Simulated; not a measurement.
A first try at a ranking of conformers of C₂H₅NO₂, SMILES NC(=O)CO, using the Python package of the program (0.2.0).

Run as a notebook:

In [1]:
```python
import dft as az
from rdkit import Chem
from rdkit.Chem import AllChem
```

In [2]:
```python
rd = Chem.AddHs(Chem.MolFromSmiles("NC(=O)CO"))
ids = list(AllChem.EmbedMultipleConfs(rd, numConfs=20, randomSeed=574, pruneRmsThresh=0.4))
field = [energy for _, energy in AllChem.MMFFOptimizeMoleculeConfs(rd)]
distinct = {round(e, 2): i for i, e in zip(ids, field)}
chosen = sorted(distinct.items())[:4]
found = []
for force_field, index in chosen:
    geometry = az.Crystal.molecule()
    for atom, xyz in zip(rd.GetAtoms(), rd.GetConformer(index).GetPositions()):
        geometry = geometry.atom(atom.GetSymbol(), xyz.round(5).tolist())
    base = geometry.calculation()
    base = base.basis(gaussian="6-31G*")
    base = base.functional("B3LYP", dispersion="d4")
    base = base.charge(1)
    found.append(base.run().report["free_energy_ev"])
print("conformer   MMFF (kcal/mol)   this level (kJ/mol)")
for (force_field, index), e in zip(chosen, found):
    print(f"{index:9d} {force_field - chosen[0][0]:17.2f} {96.485332 * (e - min(found)):17.3f}")
```
```text
conformer   MMFF (kcal/mol)   this level (kJ/mol)
        0              0.00             7.108
        1              1.18             0.000
```

No error stopped it. What is wrong with the input all the same?

The fault: the net charge is wrong for this system. The correction:

```diff
--- before
+++ after
@@
     base = base.functional("B3LYP", dispersion="d4")
-    base = base.charge(1)
     found.append(base.run().report["free_energy_ev"])
```

The cells in order, each with its output:

(earlier cells as before)

In [2]:
```python
rd = Chem.AddHs(Chem.MolFromSmiles("NC(=O)CO"))
ids = list(AllChem.EmbedMultipleConfs(rd, numConfs=20, randomSeed=574, pruneRmsThresh=0.4))
field = [energy for _, energy in AllChem.MMFFOptimizeMoleculeConfs(rd)]
distinct = {round(e, 2): i for i, e in zip(ids, field)}
chosen = sorted(distinct.items())[:4]
found = []
for force_field, index in chosen:
    geometry = az.Crystal.molecule()
    for atom, xyz in zip(rd.GetAtoms(), rd.GetConformer(index).GetPositions()):
        geometry = geometry.atom(atom.GetSymbol(), xyz.round(5).tolist())
    base = geometry.calculation()
    base = base.basis(gaussian="6-31G*")
    base = base.functional("B3LYP", dispersion="d4")
    found.append(base.run().report["free_energy_ev"])
print("conformer   MMFF (kcal/mol)   this level (kJ/mol)")
for (force_field, index), e in zip(chosen, found):
    print(f"{index:9d} {force_field - chosen[0][0]:17.2f} {96.485332 * (e - min(found)):17.3f}")
```
```text
conformer   MMFF (kcal/mol)   this level (kJ/mol)
        0              0.00             0.000
        1              1.18             6.241
```

The conformers keep their force-field geometries. b3lyp holds the VWN-RPA fit, as in Gaussian; the form of ORCA and Turbomole is b3lyp5. Finished in 5.3 s on 1 thread of Arm Neoverse V1, with other jobs on the host, peak memory 0.28 GiB.
